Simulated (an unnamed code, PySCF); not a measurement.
Pulling on the Cl1–Cl2 bond in Cl2 (multiplicity 1 held). Energies count from the point at 2.013 Å.


Restricted levels (R-, RO-) in cc, def2 and unpolarised 6-31G sets keep to the state of the molecule at rest. U- levels take the lowest unrestricted solution at each point, which mixes spins at long bonds. Left out are points that failed, MP2 points that dive below the minimum, coupled-cluster points behind a jump of the amplitudes or a sharp parting from full CI or MRCI, small-basis points behind a change of solution, and semi-empirical points at long bonds. Levels need not reach the same state.

Frozen-core correlation. Rows in 6-31G* carry no dispersion term and start afresh at each structure (6-31G* with six Cartesian d functions). MP2/6-31G* freezes PySCF's default core.

The values were computed with the unnamed code with Gaussian orbitals; PySCF for 6-31G* rows. Values without a source in brackets are computed.

Energies in kcal/mol.

```
R (Å)  U-HF/cc-pV(T+d)Z  U-B3LYP/cc-pV(T+d)Z  U-wB97X-V/cc-pV(T+d)Z  R-MP2/6-31G*  R-MP2/cc-pV(T+d)Z
-----  ----------------  -------------------  ---------------------  ------------  -----------------
1.611              68.2                 69.9                   65.9          78.1               67.7
1.812               9.4                 12.0                    9.3          13.3               10.1
2.013               0.0                  0.0                    0.0           0.0                0.0
2.215              10.5                  6.7                   10.0           6.3                9.0
2.416              17.1                 20.0                   26.9          18.5               24.3
2.718              19.4                 40.0                   46.6          37.4               47.1
3.020              19.5                  [?]                   53.7          51.9               63.9
3.524              18.7                  [?]                   56.9          62.6               75.9
4.027              18.3                 55.0                   57.5          58.9               72.6
4.631              18.4                 55.2                   57.8          43.3               57.1
5.436              18.4                 55.3                   58.0          15.8               29.4
6.443              18.4                 55.3                   58.1      left out           left out
8.054              18.5                 55.3                   58.1      left out           left out
```

Q: Some entries are withheld; supply them.

A: 
- 3.020, U-B3LYP/cc-pV(T+d)Z: 49.6
- 3.524, U-B3LYP/cc-pV(T+d)Z: 54.1

Doubts at one or more of the structures used: a spin-contaminated determinant (U-HF/cc-pV(T+d)Z, U-B3LYP/cc-pV(T+d)Z, U-wB97X-V/cc-pV(T+d)Z); a restricted determinant that unrestricted orbitals would lower (R-MP2/6-31G*, R-MP2/cc-pV(T+d)Z).
